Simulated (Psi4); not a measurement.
**SiH4 (SMILES [H][Si]([H])([H])[H]): B3LYP/aug-cc-pVDZ (ints tolerance 1e-08, sweep point 4)**

What is the vertical electron affinity of SiH4 at B3LYP/aug-cc-pVDZ (ints tolerance 1e-08, sweep point 4)? 

The results are computed with Psi4 1.11.

4 further runs of the same task are left out: 4 set aside as unsound or not needed.

## (1) The system as given

The species is SiH4 (5 atoms), meant as a singlet with charge 0. SMILES: `[H][Si]([H])([H])[H]`. The coordinates come from a GFN2-xTB relaxation.

Bond lengths: Si1–H2 1.461 Å, Si1–H3 1.461 Å, Si1–H4 1.461 Å, Si1–H5 1.461 Å. Angles: H2–Si1–H3 109.5°, H2–Si1–H4 109.5°, H2–Si1–H5 109.5°, H3–Si1–H4 109.5°, H3–Si1–H5 109.5°, H4–Si1–H5 109.5°.

## (2) A single-point energy at B3LYP/aug-cc-pVDZ (ints tolerance 1e-08, sweep point 4)

Contents of calc.in:

```
memory 1600 mb

molecule {
  Si     0.000060    -0.000040     0.000090
  H      0.011300    -0.019430     1.460880
  H      1.373450     0.011260    -0.497760
  H     -0.696580     1.196700    -0.465720
  H     -0.688230    -1.188490    -0.497490
  symmetry c1
}

set globals {
  basis aug-cc-pVDZ
  puream true
  scf_type direct
  dft_radial_points 99
  dft_spherical_points 590
  ints_tolerance 1e-08
  maxiter 60
}

energy("b3lyp")
```

Run with:

```bash
psi4 calc.in calc.out -n 1
```

calc.out:

```text
[...]
  Running in c1 symmetry.
[...]
  Nuclear repulsion =   21.615746946501567
[...]
  Multiplicity = 1
[...]
  Nalpha       = 9
  Nbeta        = 9
[...]
    Number of basis functions: 63
[...]
   @DF-RKS iter   1:  -291.85371801385736   -3.37967e-01   3.60903e-03 ADIIS/DIIS
[...]
   @RKS iter   7:  -291.89804165505126   -2.07137e-09   1.39284e-07 DIIS
[...]
    Orbital Energies [Eh]
    ---------------------
    Doubly Occupied:
       1A    -66.135685     2A     -5.284671     3A     -3.642828
       4A     -3.642828     5A     -3.642827     6A     -0.555304
       7A     -0.356558     8A     -0.356539     9A     -0.356517
[...]
  @RKS Final Energy:  -291.89804165505126
   => Energetics <=
    Nuclear Repulsion Energy =             21.6157469465015666
    One-Electron Energy =                -446.2030521089232025
    Two-Electron Energy =                 150.7498110558318558
    DFT Exchange-Correlation Energy =     -18.0605475484614821
    Empirical Dispersion Energy =           0.0000000000000000
    VV10 Nonlocal Energy =                  0.0000000000000000
    Total Energy =                       -291.8980416550512587
[...]
 Multipole Moments:
 ------------------------------------------------------------------------------------
     Multipole            Electronic (a.u.)      Nuclear  (a.u.)        Total (a.u.)
 ------------------------------------------------------------------------------------
 L = 1.  Multiply by 2.5417464519 to convert [e a0] to [Debye]
 Dipole X            :          0.0003609           -0.0002456            0.0001153
 Dipole Y            :         -0.0002662            0.0001637           -0.0001025
 Dipole Z            :          0.0005342           -0.0003684            0.0001658
 Magnitude           :                                                    0.0002265
[...]
```

It took 5.7 s on 1 thread of Intel Xeon 6975P-C (Granite Rapids), shared host; peak memory 0.8 GiB.

## (3) The doublet anion

Contents of calc.dat:

```
memory 1600 MB

molecule {
  -1 2
  Si     0.000060    -0.000040     0.000090
  H      0.011300    -0.019430     1.460880
  H      1.373450     0.011260    -0.497760
  H     -0.696580     1.196700    -0.465720
  H     -0.688230    -1.188490    -0.497490
  symmetry c1
}

set basis aug-cc-pVDZ
set reference uks
set puream true
set scf_type direct
set dft_radial_points 99
set dft_spherical_points 590
set ints_tolerance 1e-08
set maxiter 100

energy('b3lyp')
```

Run with:

```bash
psi4 -i calc.dat -o calc.out -n 1
```

calc.out:

```text
[...]
  Running in c1 symmetry.
[...]
  Nuclear repulsion =   21.615746946501567
[...]
  Multiplicity = 2
[...]
  Nalpha       = 10
  Nbeta        = 9
[...]
    Number of basis functions: 63
[...]
   @DF-UKS iter   1:  -291.65115958995364   -1.35408e-01   5.87800e-03 ADIIS/DIIS
[...]
   @UKS iter  13:  -291.87505456407075   -9.29380e-08   6.05975e-07 DIIS
[...]
   @S^2 Observed:                7.500638837E-01
[...]
    Orbital Energies [Eh]
    ---------------------
    Alpha Occupied:
       1A    -65.993308     2A     -5.143281     3A     -3.501224
       4A     -3.501224     5A     -3.501224     6A     -0.418067
       7A     -0.219447     8A     -0.219430     9A     -0.219409
      10A      0.058140
    Alpha Virtual:
      11A      0.105505    12A      0.105506    13A      0.105507
      14A      0.127468    15A      0.127472    16A      0.127476
      17A      0.197616    18A      0.204306    19A      0.204315
      20A      0.204335    21A      0.229211    22A      0.229215
      23A      0.297995    24A      0.374964    25A      0.374977
[...]
  @UKS Final Energy:  -291.87505456407075
   => Energetics <=
    Nuclear Repulsion Energy =             21.6157469465015666
    One-Electron Energy =                -448.6895800314509870
    Two-Electron Energy =                 153.3232264139581957
    DFT Exchange-Correlation Energy =     -18.1244478930795445
    Empirical Dispersion Energy =           0.0000000000000000
    VV10 Nonlocal Energy =                  0.0000000000000000
    Total Energy =                       -291.8750545640707514
[...]
 Multipole Moments:
 ------------------------------------------------------------------------------------
     Multipole            Electronic (a.u.)      Nuclear  (a.u.)        Total (a.u.)
 ------------------------------------------------------------------------------------
 L = 1.  Multiply by 2.5417464519 to convert [e a0] to [Debye]
 Dipole X            :          0.0001209           -0.0002456           -0.0001247
 Dipole Y            :          0.0000590            0.0001637            0.0002227
 Dipole Z            :          0.0001646           -0.0003684           -0.0002038
 Magnitude           :                                                    0.0003266
[...]
```

It took 12 s on 1 thread of Intel Xeon 6975P-C (Granite Rapids), shared host; peak memory 0.81 GiB.

## (4) Outcome

At B3LYP/aug-cc-pVDZ (ints tolerance 1e-08, sweep point 4):

```
                                         quantity          value
                       singlet SiH4: total energy  -291.89804 Eh
                      singlet SiH4: dipole moment         0.00 D
                        singlet SiH4: HOMO energy       -9.70 eV
                        singlet SiH4: LUMO energy       -0.20 eV
                      singlet SiH4: HOMO–LUMO gap        9.50 eV
                      doublet anion: total energy  -291.87505 Eh
doublet anion: HOMO energy (highest over α and β)        1.58 eV
 doublet anion: LUMO energy (lowest over α and β)        2.46 eV
                              doublet anion: ⟨S²⟩          0.750
vertical electron affinity (to the doublet anion)      -0.626 eV
```

The anion lies 0.63 eV (60.4 kJ/mol) above the neutral: the electron isn't bound at this level, and such a value depends on the basis. The HOMO (doublet anion) lies at positive energy, 1.58 eV; only total energies tell whether the electron is bound.
